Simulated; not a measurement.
Input for the program: R-CCSD(T)/aug-cc-pVDZ on H2O (SMILES O) with ghost functions, monomers drawn apart or pushed together.

Input:
```yaml
crystal:
  periodic: [false, false, false]
  atoms:
    - {symbol: O, position_ang: [-0.16628494, 0.15741718, 0.82802201]}
    - {symbol: H, position_ang: [0.75648328, -0.03766400, 1.03932364]}
    - {symbol: H, position_ang: [-0.13800862, 0.95276753, 0.28652938]}
basis:
  gaussian:
    orbitals: aug-cc-pVDZ
    ghost_atoms:
      - {symbol: C, position_ang: [0.93170969, -0.04950246, 4.35669505]}
      - {symbol: Br, position_ang: [2.66089327, -0.19259806, 3.43333506]}
      - {symbol: H, position_ang: [1.00491324, 0.78521554, 5.04444309]}
      - {symbol: H, position_ang: [0.77241062, -0.98391655, 4.88257586]}
      - {symbol: H, position_ang: [0.18204538, 0.11717343, 3.59102155]}
magnetization: {spin_polarized: false}
correlation: {method: ccsd_t, electrons: outside_noble_gas}
scf: {lower_state_search: off}
```

The head of its log:

```
WARN dft: RAYON_NUM_THREADS=1 ignored (pool sized by the plan → 1); use --threads N
Functional definition: HF
these checks for a lower state are left out or cut short: stability, starts, cluster_reference, orbital_swaps, neighbouring_geometries, increment
integrals: 0.21 GiB planned
962 factors; integrals over basis functions are off by at most 9.5e-4 eV
mean field: 0.19 GiB planned
mean field evaluation 1: about -2067.3128 eV, gradient 3.3e1 eV
mean field evaluation 2: about -2067.3121 eV, gradient 3.3e1 eV
mean field evaluation 4: about -2069.1748 eV, gradient 1.5e0 eV
mean field evaluation 8: about -2069.1826 eV, gradient 5.9e-4 eV
mean field -2069.18260534 eV, -76.0410582040 hartree, gradient 2.1e-6 eV, S^2 0.000000; 0 other end points of the search recorded, 0 dependent functions left out
1 core orbitals not correlated
reference -2069.18260534 eV, -76.0410582040 hartree; 4, 4 occupied and 122, 122 virtual orbitals, 962 factors
```

**Question.** Predict the final total energy.

**Answer.** -76.2743 hartree (reference determinant -76.0411, T1 diagnostic 0.012).
